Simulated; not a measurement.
# Reading a saddle point

A first-order saddle point of C$_{3}$H$_{7}$F, singlet, PBE0-D4/def2-TZVP, with one imaginary mode of 1657i cm⁻¹:

```xyz
11
angstrom
F 1.2826 -1.3742 0.2009
C 0.3448 0.3069 -0.1582
C -0.6790 -0.1857 -1.1013
H 1.2470 0.7264 -0.5896
C 0.1020 0.4934 1.2094
H 0.7263 1.1878 1.7590
H -0.9068 0.3384 1.5767
H 0.7319 -0.6402 1.1322
H -1.4175 -0.8054 -0.5928
H -1.1950 0.6926 -1.5099
H -0.2365 -0.7401 -1.9262
```

Basis: def2-TZVPP and def2-QZVPP; cores frozen in the correlated methods. Extrapolation: Hartree–Fock as exp(−7.88 √X), correlation as X^−2.97.

(1) Which contacts change along the imaginary mode, and what lies on either side? (A judgement: the text doesn't fix the answer.)

(2) Which side is lower, and how far does the saddle lie above each? (An estimate is asked for; the value comes from the calculation.)

T1 diagnostic: at most 0.019.

## Answers

(1) By the calculation: The step is C₃H₇F (CC(C)F) → C₃H₆ (C=CC) + HF, with the molecules in contact on both sides. Shortening one way: F1–H8; lengthening the same way: F1–C2, C5–H8.
```json
{"pair": "F1–H8", "one side (Å)": "2.65", "saddle (Å)": "1.31", "other side (Å)": "0.94"}
{"pair": "F1–C2", "one side (Å)": "1.40", "saddle (Å)": "1.96", "other side (Å)": "3.05"}
{"pair": "C5–H8", "one side (Å)": "1.09", "saddle (Å)": "1.30", "other side (Å)": "2.13"}
```

(2) The calculation gives: The side with F1–C2, C5–H8 short is lower by 50.7 kJ/mol; the saddle lies 254.2 kJ/mol above it and 203.4 kJ/mol above the other (CCSD(T) at an estimated basis limit (MP2 extrapolated from triple and quadruple zeta, plus CCSD(T) − MP2 in triple zeta); electronic energies).

For scale, one of the runs: CCSD(T)/def2-TZVPP, 222 basis functions, launched by `dft run in.yaml --threads 4 --pin off --events-out ev --progress --plain --max-ram 9574MiB`. The run took 50 s on 4 CPU threads of an Intel Xeon Platinum 8259CL (shared host), with 3.8 GiB of host memory at its peak.
